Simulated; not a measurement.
Input (B97M-V/def2-TZVPD):

Input:
```yaml
crystal:
  periodic: [false, false, false]
  atoms:
    - {symbol: O, position_ang: [1.13995611, -0.25449883, 0.02054648]}
    - {symbol: O, position_ang: [0.00546174, 0.47936869, 0.02574851]}
    - {symbol: O, position_ang: [-1.14541786, -0.22486987, -0.04629499]}
basis:
  gaussian:
    orbitals: def2-TZVPD
hamiltonian:
  xc: {name: B97M-V}
total_charge: -1
magnetization: {spin_polarized: true, initial_magnetization: 1}
output: {forces: true}
```

End of the output:

```
552 factors; their error is unknown
mean field: 0.44 GiB planned
mean field evaluation 1: about -6131.9079 eV, gradient 3.9e1 eV
mean field evaluation 2: about -6111.4925 eV, gradient 9.0e1 eV
mean field evaluation 4: about -6136.9696 eV, gradient 6.2e0 eV
mean field evaluation 8: about -6137.1069 eV, gradient 2.8e-2 eV
mean field evaluation 16: about -6137.0997 eV, gradient 7.5e-5 eV
mean field -6137.09974929 eV, -225.5342559107 hartree, gradient 7.6e-5 eV, S^2 0.754809; 0 other end points of the search recorded, 0 dependent functions left out
the calculation of the forces begins
reference -6137.09980561 eV, -225.5342579804 hartree; 13, 12 occupied and 107, 108 virtual orbitals, 552 factors
Total energy: -6137.09980561 eV, -225.5342579804 hartree
Atom 0 at     1.139956    -0.254499     0.020546 Å, force    -0.248641     0.062691    -0.004098 eV/Å
Atom 1 at     0.005462     0.479369     0.025749 Å, force    -0.001355    -0.118918    -0.006388 eV/Å
Atom 2 at    -1.145418    -0.224870    -0.046295 Å, force     0.249996     0.056227     0.010486 eV/Å
Dipole moment:     0.002592     0.227528     0.012221 e Å
```
